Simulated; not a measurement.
C3H9NO (`CC(N)CO`) at its PBE0-D4/def2-TZVP geometry, where that method's forces vanish. Charge 0, multiplicity 1.

| atom | x (Å) | y (Å) | z (Å) |
| --- | --- | --- | --- |
| C1 | 0.129 | -1.355 | 0.524 |
| C2 | 0.504 | -0.015 | -0.077 |
| N3 | 0.409 | 1.020 | 0.951 |
| C4 | -0.449 | 0.391 | -1.197 |
| O5 | -1.746 | 0.612 | -0.707 |
| H6 | -0.895 | -1.331 | 0.902 |
| H7 | 0.798 | -1.617 | 1.349 |
| H8 | 0.198 | -2.145 | -0.226 |
| H9 | 1.515 | -0.091 | -0.507 |
| H10 | 0.888 | 1.866 | 0.666 |
| H11 | 0.822 | 0.713 | 1.822 |
| H12 | -0.057 | 1.296 | -1.691 |
| H13 | -0.503 | -0.397 | -1.953 |
| H14 | -1.612 | 1.052 | 0.145 |

Question: For each bond, give half the difference of the two atoms' forces along it (eV/Å; positive pushes the atoms apart) under PBE-D4, r2SCAN-D4, B3LYP-D4, ωB97M-V in def2-TZVPP. (Best estimate.)

Answer: The calculation gave: 
| bond | length (Å) | PBE-D4 | r2SCAN-D4 | B3LYP-D4 | ωB97M-V |
| --- | --- | --- | --- | --- | --- |
| C1–C2 | 1.516 | 0.00 | 0.06 | 0.13 | 0.12 |
| C1–H6 | 1.092 | 0.11 | -0.03 | -0.07 | -0.08 |
| C1–H7 | 1.094 | 0.09 | -0.03 | -0.07 | -0.07 |
| C1–H8 | 1.092 | 0.10 | -0.03 | -0.07 | -0.07 |
| C2–N3 | 1.462 | 0.13 | 0.19 | 0.23 | 0.20 |
| C2–C4 | 1.526 | 0.01 | 0.02 | 0.07 | 0.03 |
| C2–H9 | 1.101 | 0.06 | -0.07 | -0.15 | -0.17 |
| N3–H10 | 1.013 | 0.22 | 0.00 | -0.06 | -0.06 |
| N3–H11 | 1.011 | 0.23 | -0.01 | -0.07 | -0.07 |
| C4–O5 | 1.403 | 0.32 | 0.28 | 0.32 | 0.28 |
| C4–H12 | 1.102 | 0.08 | -0.05 | -0.13 | -0.14 |
| C4–H13 | 1.093 | 0.08 | -0.07 | -0.16 | -0.14 |
| O5–H14 | 0.969 | 0.44 | 0.01 | -0.06 | -0.13 |

B3LYP here is the variant with VWN-RPA as its local correlation; programs differ in this.

Computed with an electronic-structure code.

Wall times of runs on this molecule (14 atoms): PBE0-D4/def2-TZVPP single point, 3.4 s; PBE-D4/def2-TZVPP single point, 3.5 s; B3LYP-D4/def2-TZVPP single point, 6 s; B97M-V/def2-TZVPP single point, 12 s; PBE0-D4/def2-TZVP relaxation, 33 s; PBE0-D4/def2-TZVP vibrational analysis, 3.3 min. They ran on 4 threads of Arm Neoverse V2. The hosts were shared with other jobs. The program was a development build.
